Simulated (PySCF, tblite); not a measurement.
## bromine and dimethyl ether

A gas-phase complex of bromine and dimethyl ether; neutral, singlet. The structure comes from a short search (6 tight-binding starts) and was relaxed by PBE0-D3(BJ)/def2-SVPD; another way of binding may lie lower. No frequency run checks that it is a minimum.

| part | name | SMILES | atoms | charge | multiplicity |
| --- | --- | --- | --- | --- | --- |
| 1 | bromine | BrBr | 1–2 | 0 | 1 |
| 2 | dimethyl ether | COC | 3–11 | 0 | 1 |

Coordinates in Å:
```
Br1     0.821    0.451    0.248
Br2    -1.231   -0.642    0.009
C3     -4.481   -1.039    0.375
O4     -3.482   -1.774   -0.287
C5     -3.742   -1.967   -1.655
H6     -4.171   -0.929    1.421
H7     -5.445   -1.573    0.334
H8     -4.603   -0.039   -0.075
H9     -2.895   -2.519   -2.078
H10    -4.667   -2.553   -1.793
H11    -3.844   -1.002   -2.180
```

Contacts between parts, classed by geometry: Br1–Br2···O4 2.537 Å (halogen bond, 178°).

Interaction energies are complex less parts, with the parts frozen as they stand in it; counterpoise-corrected, in kcal/mol (PySCF).

**Question.** How strongly do the parts interact, level by level?

**Answer.** 
```tsv
level	interaction	superposition error removed
wB97M-D3(BJ)/def2-SVPD	-5.61	-1.48
PBE0-D3(BJ)/def2-SVPD	-7.42	-1.48
```

**Question.** What holds them together? Decompose the wB97M-D3(BJ)/def2-SVPD energy: frozen parts, their antisymmetrised product, then relaxation.

**Answer.** electrostatic -16.1, Pauli repulsion +21.1, orbital relaxation -10.2, dispersion correction -1.9 kcal/mol, which sum to the value before the counterpoise correction; the Pauli term holds the exchange-correlation of the frozen density too. Of the attraction, 57 % is electrostatic, 36 % is orbital relaxation, 7 % is dispersion correction.

The parts were also relaxed and run alone, at the levels used for the complex: shieldings by PBE0/pcSseg-1; core levels by delta-SCF with SCAN, pcX-2 on the ionised atom and pcseg-1 elsewhere, spin-free X2C.

Values alone: Br1–Br2 bond (Å): 2.301; shielding of Br2 (ppm): 1762.1; shielding of O4 (ppm): 333.9; shielding of Br1 (ppm): 1762.1; C3 1s core level (eV): 292.25; O4 1s core level (eV): 538.55.

**Question.** How do these values change when the complex forms?

**Answer.** 
```
              property   alone  in the complex  change
      Br1–Br2 bond (Å)   2.301           2.337  +0.036
shielding of Br2 (ppm)  1762.1          1625.4  -136.7
 shielding of O4 (ppm)   333.9           298.4   -35.5
shielding of Br1 (ppm)  1762.1          1958.7  +196.6
 C3 1s core level (eV)  292.25          292.63   +0.38
 O4 1s core level (eV)  538.55          539.03   +0.48
```

Shieldings and excitations lack spin-orbit coupling, which matters at and next to atoms heavier than Zn.

The 4 runs behind this took 3.8 min in all, one thread each of Arm Neoverse N1 on a shared host, launched as `OMP_NUM_THREADS=1 python cluster_run.py task.json out`.
